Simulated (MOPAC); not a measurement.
**AlO (SMILES [O]=[Al]): MNDOD**

What is the vertical ionisation energy of AlO at MNDOD? 

Program for the calculation: MOPAC 23.2.5.

7 further runs of the same task are left out: 1 that didn't finish, 6 set aside as unsound or not needed.

### 1 Starting point

AlO has 2 atoms, charge 0, and is taken as a doublet. SMILES: `[O]=[Al]`. The shape was relaxed beforehand at MNDOD.

Bond lengths: O1–Al2 1.576 Å.

### 2 The harmonic vibrations at MNDOD

The input, calc.mop:

```
FORCE DOUBLET UHF THERMO(298,398,100) MNDOD AUX(PRECISION=6) T=10M THREADS=1
AlO charge 0

O -0.002114 1 -0.001638 1 -0.003374 1
Al 0.005386 1 0.012482 1 1.572472 1
```

Launch:

```bash
mopac calc.mop
```

calc.out:

```text
MOPAC v23.2.5
MNDOD CALCULATION RESULTS
[...]
           Empirical Formula: O Al  =     2 atoms
      MOLECULAR POINT GROUP   :   C*v
[...]
 DIPOLE           X         Y         Z       TOTAL
 POINT-CHG.     2.978     0.000     0.000     2.978
 HYBRID         1.404     0.000     0.000     1.404
 SUM            4.383     0.000     0.000     4.383
          GRADIENT NORM =   0.00686
[...]
          ZERO POINT ENERGY       1.637 KCAL/MOL
[...]
 FREQUENCY          1145.50         O 1 -- Al2        +100.0% (100.0%)    100.0%
[...]
   TEMP. (K)   PARTITION FUNCTION   H.O.F.    ENTHALPY  HEAT CAPACITY ENTROPY
                                   KCAL/MOL   CAL/MOLE    CAL/K/MOL  CAL/K/MOL
 298.00  VIB.     0.1004D+01                    13.0394     0.2429     0.0517
         ROT.     0.3065D+03                   592.2035     1.9873    13.3647
         INT.     0.3077D+03                   605.2429     2.2302    13.4164
         TRA.     0.2724D+27                  1480.5087     4.9681    37.1987
         TOT.                        3.071    2085.7516     7.1983    50.6151
 298.00  VIB.     0.1004D+01                    13.0394     0.2429     0.0517
         ROT.     0.3065D+03                   592.2035     1.9873    13.3647
[...]
           FORCE CONSTANT IN CARTESIAN COORDINATES (Millidynes/A)
    ATOM   CHEMICAL       X               Y               Z
   NUMBER   SYMBOL  FORCE CONSTANT  FORCE CONSTANT  FORCE CONSTANT
      1       O        7.764185        0.003195        0.003195
      2      Al        7.764185        0.003195        0.003195
[...]
 * JOB ENDED NORMALLY *
[...]
```

It took 0.06 s on 1 thread of AMD EPYC 9R45 (Zen 5), shared host.

### 3 The singlet cation: a single-point energy at MNDOD

The input, input.mop:

```
MNDOD CHARGE=1 1SCF DISP AUX(PRECISION=6) T=10M THREADS=1
AlO, MNDOD

O -0.002114 1 -0.001638 1 -0.003374 1
Al 0.005386 1 0.012482 1 1.572472 1
```

Launch:

```bash
mopac input.mop
```

input.out:

```text
MOPAC v23.2.5
MNDOD CALCULATION RESULTS
[...]
           Empirical Formula: O Al  =     2 atoms
      MOLECULAR POINT GROUP   :   C*v
[...]
     SCF FIELD WAS ACHIEVED
[...]
                              SUM =        219.72697 KCAL/MOL = FINAL HEAT OF FORMATION
          TOTAL ENERGY            =       -359.82980 EV
          ELECTRONIC ENERGY       =       -500.38647 EV
          CORE-CORE REPULSION     =        140.55667 EV
          COSMO AREA              =         78.68 SQUARE ANGSTROMS
          COSMO VOLUME            =         64.51 CUBIC ANGSTROMS
          IONIZATION POTENTIAL    =         18.249616 EV
          HOMO LUMO ENERGIES (EV) =        -18.250 -9.305
          NO. OF FILLED LEVELS    =          4
          MOLECULAR WEIGHT        =         42.9809         POINT GROUP:  C*v
[...]
                             CARTESIAN COORDINATES
   1    O       -0.002114000    -0.001638000    -0.003374000
   2   Al        0.005386000     0.012482000     1.572472000
           Empirical Formula: O Al  =     2 atoms
      MOLECULAR POINT GROUP   :   C*v
[...]
              NET ATOMIC CHARGES AND DIPOLE CONTRIBUTIONS
  ATOM NO.   TYPE          CHARGE      No. of ELECS.   s-Pop       p-Pop       d-Pop
    1          O          -0.228698        6.2287     1.83596     4.39274
    2         Al           1.228698        1.7713     0.72776     0.86218     0.18136
 DIPOLE           X         Y         Z       TOTAL
 POINT-CHG.     0.022     0.041     4.548     4.549
 HYBRID         0.020     0.038     4.241     4.241
 SUM            0.042     0.079     8.790     8.790
[...]
 * JOB ENDED NORMALLY *
[...]
```

It took 0.04 s on 1 thread of AMD EPYC 9R45 (Zen 5), shared host.

### 4 What came out

Level: MNDOD.

| quantity | value |
| --- | --- |
| run 2, MNDOD: heat of formation | 3.1 kcal/mol |
| run 2, MNDOD: harmonic wavenumber | 1146 cm⁻¹ |
| run 2, MNDOD: zero-point energy | 6.9 kJ/mol |
| singlet cation: total energy | -13.22350 Eh |
| singlet cation: HOMO energy | -18.25 eV |
| singlet cation: LUMO energy | -9.30 eV |
| singlet cation: HOMO–LUMO gap | 8.95 eV |
| singlet cation: heat of formation | 219.7 kcal/mol |
| vertical ionisation energy (to the singlet cation) | 9.395 eV |

The vertical ionisation energy comes to 9.40 eV (906 kJ/mol). Only the singlet of the ionised species was computed; a triplet could lie lower. The one mode (run 2, MNDOD) is real, so the shape is a minimum at this level.
